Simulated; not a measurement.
For α-phase B, PBE-D4 (PAW) gives:

```
Property                           Value
------------------------------  --------
equilibrium lattice constant a   4.861 Å
c axis length                   12.463 Å
```

### Question
What does Hartree–Fock (PAW) give for the same quantities?

### Answer

- lattice constant a: 4.948 Å (increases by 1.8 %)
- lattice parameter c: 12.604 Å (goes up by 1.1 %)

Changes are worked out from the printed values.

Unless a cell is named, each level is at its own relaxed cell (PBE-D4 7.08, Hartree–Fock 7.42 Å³/atom).

The program's density-functional and Hartree–Fock values are scalar-relativistic unless marked +SOC, with PAW data made under PBE.
